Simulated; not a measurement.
# C3H8O2 (1,3-propanediol) at B3LYP/def2-SVP

Aim: the energy change on altering one bond length of C3H8O2 (1,3-propanediol) at B3LYP/def2-SVP, from 2 runs. 

The results are computed with an electronic-structure code.

30 further runs of the same task are left out: 30 set aside as unsound or not needed. Runs told in other sessions of the task aren't counted.

## Step 1: The system as given

C3H8O2: 13 atoms, total charge 0, spin state singlet. SMILES: `OCCCO`. The coordinates come from a PBE0-D4/def2-TZVP relaxation. This is one conformer, not always the lowest.

Bond lengths: O1–C2 1.414 Å, C2–C3 1.517 Å, C3–C4 1.517 Å, C4–O5 1.413 Å, O1–H6 0.961 Å, C2–H7 1.098 Å, C2–H8 1.094 Å, C3–H9 1.095 Å, C3–H10 1.099 Å, C4–H11 1.097 Å, C4–H12 1.094 Å, O5–H13 0.960 Å. Some angles: O1–C2–C3 113.3°, C2–C3–C4 113.0°, C3–C4–O5 112.8°, O1–C2–H7 110.9°, O1–C2–H8 105.5°, C3–C2–H7 109.9°, C3–C2–H8 110.0°, C2–O1–H6 108.2°, C2–C3–H9 109.3°, C2–C3–H10 109.2°.

## Step 2: A single-point energy at B3LYP/def2-SVP

The input, input.yaml:

```yaml
crystal:
  periodic: [false, false, false]
  atoms:
    - {symbol: O, position_ang: [-1.700630, -0.003470, 1.174870]}
    - {symbol: C, position_ang: [-0.319630, -0.261510, 1.337730]}
    - {symbol: C, position_ang: [0.526130, 0.253050, 0.188020]}
    - {symbol: C, position_ang: [0.198030, -0.412790, -1.135130]}
    - {symbol: O, position_ang: [1.011020, 0.045840, -2.196220]}
    - {symbol: H, position_ang: [-1.833810, 0.947480, 1.200030]}
    - {symbol: H, position_ang: [0.046680, 0.152680, 2.286240]}
    - {symbol: H, position_ang: [-0.231950, -1.349500, 1.408190]}
    - {symbol: H, position_ang: [1.584880, 0.091560, 0.416950]}
    - {symbol: H, position_ang: [0.389740, 1.340160, 0.097900]}
    - {symbol: H, position_ang: [-0.866850, -0.287680, -1.364810]}
    - {symbol: H, position_ang: [0.386640, -1.487450, -1.061070]}
    - {symbol: H, position_ang: [0.809710, 0.971640, -2.352680]}
basis:
  gaussian: {orbitals: def2-SVP}
hamiltonian: {xc: {name: B3LYP}}
accuracy: high
output: {orbitals: {seedname: orbitals}}
```

Started as:

```bash
$ dft run input.yaml --threads 1 --pin off --max-ram 3480MiB --events-out events.jsonl --progress --plain --runs-dir runs
```

The program printed:

```text
Warning: RAYON_NUM_THREADS=1 ignored (pool sized by the plan → 1); use --threads N
Functional definition: B3LYP
  name "B3LYP"
  parameter a0 = 0.2
  parameter ax = 0.72
  parameter ac = 0.81
  exchange = (1 - a0 - ax)*slater_x + ax*b88_x + a0*exact_x
  correlation = (1 - ac)*vwn_rpa_c + ac*lyp_c
2729 factors; integrals over basis functions are off by at most 3.7e-9 eV
mean field evaluation 1: about -7320.9603 eV, gradient 6.3e1 eV
mean field evaluation 2: about -7316.2558 eV, gradient 8.2e1 eV
mean field evaluation 4: about -7329.3954 eV, gradient 3.5e0 eV
mean field evaluation 8: about -7329.6812 eV, gradient 1.7e-1 eV
mean field evaluation 16: about -7329.6813 eV, gradient 6.1e-5 eV
mean field -7329.68127662 eV, -269.3608186793 hartree, gradient 6.5e-8 eV, S^2 0.000000; 0 other end points of the search recorded, 0 dependent functions left out
reference -7329.68132033 eV, -269.3608202856 hartree; 21, 21 occupied and 89, 89 virtual orbitals, 2729 factors
Total energy: -7329.68132033 eV, -269.3608202856 hartree
```

Wall time 12 s (1 thread of Arm Neoverse V1, shared host); peak memory 0.43 GiB.

## Step 3: The distorted shape at the same level

The input, molecule.yaml:

```yaml
basis:
  gaussian: {orbitals: def2-SVP}
crystal:
  periodic: [false, false, false]
  atoms:
    - symbol: O
      position_ang: [-2.715568, -0.620958, 2.554557]
    - symbol: C
      position_ang: [-1.334568, -0.878998, 2.717417]
    - symbol: C
      position_ang: [0.526130, 0.253050, 0.188020]
    - symbol: C
      position_ang: [0.198030, -0.412790, -1.135130]
    - symbol: O
      position_ang: [1.011020, 0.045840, -2.196220]
    - symbol: H
      position_ang: [-2.848748, 0.329992, 2.579717]
    - symbol: H
      position_ang: [-0.968258, -0.464808, 3.665927]
    - symbol: H
      position_ang: [-1.246888, -1.966988, 2.787877]
    - symbol: H
      position_ang: [1.584880, 0.091560, 0.416950]
    - symbol: H
      position_ang: [0.389740, 1.340160, 0.097900]
    - symbol: H
      position_ang: [-0.866850, -0.287680, -1.364810]
    - symbol: H
      position_ang: [0.386640, -1.487450, -1.061070]
    - symbol: H
      position_ang: [0.809710, 0.971640, -2.352680]
accuracy: high
output: {orbitals: {seedname: orbitals}}
hamiltonian: {xc: {name: B3LYP}}
```

Started as:

```bash
$ dft run molecule.yaml --threads 1 --pin off --max-ram 3480MiB --events-out events.jsonl --progress --plain --runs-dir runs
```

The program printed, cut to the lines that bear on the results:

```text
Warning: RAYON_NUM_THREADS=1 ignored (pool sized by the plan → 1); use --threads N
[... 7 set-up lines as earlier in the session ...]
2646 factors; integrals over basis functions are off by at most 6.5e-8 eV
mean field evaluation 1: about -7311.2462 eV, gradient 6.9e1 eV
mean field evaluation 2: about -7215.1524 eV, gradient 1.5e2 eV
mean field evaluation 4: about -7323.1697 eV, gradient 2.4e1 eV
mean field evaluation 8: about -7324.4047 eV, gradient 4.1e0 eV
mean field evaluation 16: about -7324.7421 eV, gradient 3.8e-3 eV
mean field -7324.74207132 eV, -269.1793062325 hartree, gradient 7.1e-8 eV, S^2 0.000000; 0 other end points of the search recorded, 0 dependent functions left out
reference -7324.74211965 eV, -269.1793080087 hartree; 21, 21 occupied and 89, 89 virtual orbitals, 2646 factors
Total energy: -7324.74211965 eV, -269.1793080087 hartree
```

Run time: 10 s. Hardware: 1 thread of Arm Neoverse V1, shared host; peak memory 0.4 GiB.

## Step 4: Outcome

At B3LYP/def2-SVP:

```
                                                         quantity          value
                                        first shape: total energy  -269.36082 Eh
                                         first shape: HOMO energy       -7.03 eV
                                         first shape: LUMO energy        1.14 eV
                                       first shape: HOMO–LUMO gap        8.17 eV
                                    distorted shape: total energy  -269.17931 Eh
                                     distorted shape: HOMO energy       -5.33 eV
                                     distorted shape: LUMO energy       -3.16 eV
                                   distorted shape: HOMO–LUMO gap        2.17 eV
energy change with the C2–C3 bond stretched from 1.517 to 3.338 Å       4.939 eV
```

In words: One bond (distorted shape) is far stretched, which a spin-restricted single reference describes badly; a broken-symmetry solution may lie lower. With the C2–C3 bond stretched from 1.517 to 3.338 Å the energy rises by 4.94 eV (477 kJ/mol). The first shape isn't relaxed at this level, so the change isn't measured from a minimum. A restricted reference can't describe the breaking bond well at this length.
